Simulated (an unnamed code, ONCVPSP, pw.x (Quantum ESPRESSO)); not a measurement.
pw.x on fcc Ra: one setting changed

Potential: optimised norm-conserving Vanderbilt (ONCV), ONCVPSP 4.0.1.1 (patched build), PBE; core [Xe] 4f14 5d10, reference 6s2 6p6 7s2; waves: 6s+7s: rc 3.15 bohr, ncon 4, nbas 7, qcut 4.2 1/bohr, 2 projectors; 6p: rc 3.05 bohr, ncon 5, nbas 9, qcut 5.5 1/bohr, 2 projectors, debl 2.1 Ha; d scattering state at 0.29 Ha: rc 3.40 bohr, ncon 5, nbas 9, qcut 3.3 1/bohr, 3 projectors, debl 2.8 Ha; local part: polynomial inside 2.65 bohr (lpopt 3, dvloc0 4 Ha); core correction: Teter function fitted to the true core (icmod 2), fcfact 0.7. In the d channel the program set the typed energies aside and used 0.050, 2.850, 5.650 Ha.

The reference run (k-mesh 9³, cutoffs 50/200 Ry, Fermi–Dirac 0.01 Ry, mixing_beta 0.4, conv_thr 1e-9, no spin) gives 0.47 GPa at 68.232 Å³/atom, where all-electron LAPW gives 0.38 GPa. This run, with its own iteration cap, changes mixing_mode to TF.

```
&control
  calculation='scf', prefix='x', pseudo_dir='./', outdir='./tmp', tstress=.true., disk_io='none'
/
&system
  ibrav=0, nat=1, ntyp=1, ecutwfc=50, ecutrho=200, nbnd=12,
  occupations='smearing', smearing='fd', degauss=0.01
/
&electrons
  conv_thr=1e-09, mixing_beta=0.4, electron_maxstep=70, mixing_mode='TF'
/
ATOMIC_SPECIES
Ra 1.0 Ra.UPF
CELL_PARAMETERS angstrom
  0.00000000 3.24329188 3.24329188
  3.24329188 0.00000000 3.24329188
  3.24329188 3.24329188 0.00000000
ATOMIC_POSITIONS crystal
Ra 0.0000 0.0000 0.0000
K_POINTS automatic
9 9 9 0 0 0
```

```bash
pw.x < Ra.scf.in > Ra.scf.out
```

Problem. How does the run end?

Solution. It converges in 8 iterations; the free energy moves by +0.0 meV/atom and the pressure by +0.00 GPa. The result is that of the reference run.

```
Message from routine setup:
     using ibrav=0 with symmetry is DISCOURAGED, use correct ibrav instead
     lattice parameter (alat)  =       8.6676  a.u.
     unit-cell volume          =     460.4524 (a.u.)^3
     number of electrons       =        10.00
     number of Kohn-Sham states=           12
     kinetic-energy cutoff     =      50.0000  Ry
     charge density cutoff     =     200.0000  Ry
     scf convergence threshold =      1.0E-09
     Exchange-correlation= PBE
     number of k points=    35  Fermi-Dirac smearing, width (Ry)=  0.0100
     iteration #  1     ecut=    50.00 Ry     beta= 0.40
     total energy              =     -68.90595523 Ry
     estimated scf accuracy    <       0.00132601 Ry
     iteration #  2     ecut=    50.00 Ry     beta= 0.40
     total energy              =     -68.90572415 Ry
     estimated scf accuracy    <       0.00067450 Ry
     iteration #  3     ecut=    50.00 Ry     beta= 0.40
     total energy              =     -68.90582926 Ry
     estimated scf accuracy    <       0.00005831 Ry
     iteration #  4     ecut=    50.00 Ry     beta= 0.40
     total energy              =     -68.90583061 Ry
     estimated scf accuracy    <       0.00000224 Ry
     iteration #  5     ecut=    50.00 Ry     beta= 0.40
     total energy              =     -68.90583099 Ry
     estimated scf accuracy    <       0.00000024 Ry
     iteration #  6     ecut=    50.00 Ry     beta= 0.40
     total energy              =     -68.90583102 Ry
     estimated scf accuracy    <       0.00000007 Ry
     iteration #  7     ecut=    50.00 Ry     beta= 0.40
     total energy              =     -68.90583101 Ry
     estimated scf accuracy    <       0.00000003 Ry
     iteration #  8     ecut=    50.00 Ry     beta= 0.40
     the Fermi energy is     6.1789 ev
!    total energy              =     -68.90583101 Ry
     estimated scf accuracy    <          3.9E-10 Ry
     smearing contrib. (-TS)   =      -0.00587556 Ry
     The total energy is F=E-TS. E is the sum of the following terms:
     one-electron contribution =     -10.24812564 Ry
     hartree contribution      =       7.57249734 Ry
     xc contribution           =     -28.82090160 Ry
     ewald contribution        =     -37.40342555 Ry
     convergence has been achieved in   8 iterations
          total   stress  (Ry/bohr**3)                   (kbar)     P=        4.75
     Message from routine punch:
     Nothing written, as per user request (disk_io='none')
```

The run took about 28 s on one core of a shared host (Neoverse-N1, 64 threads, 124 GiB, load 54).

The version of Quantum ESPRESSO was 7.5.
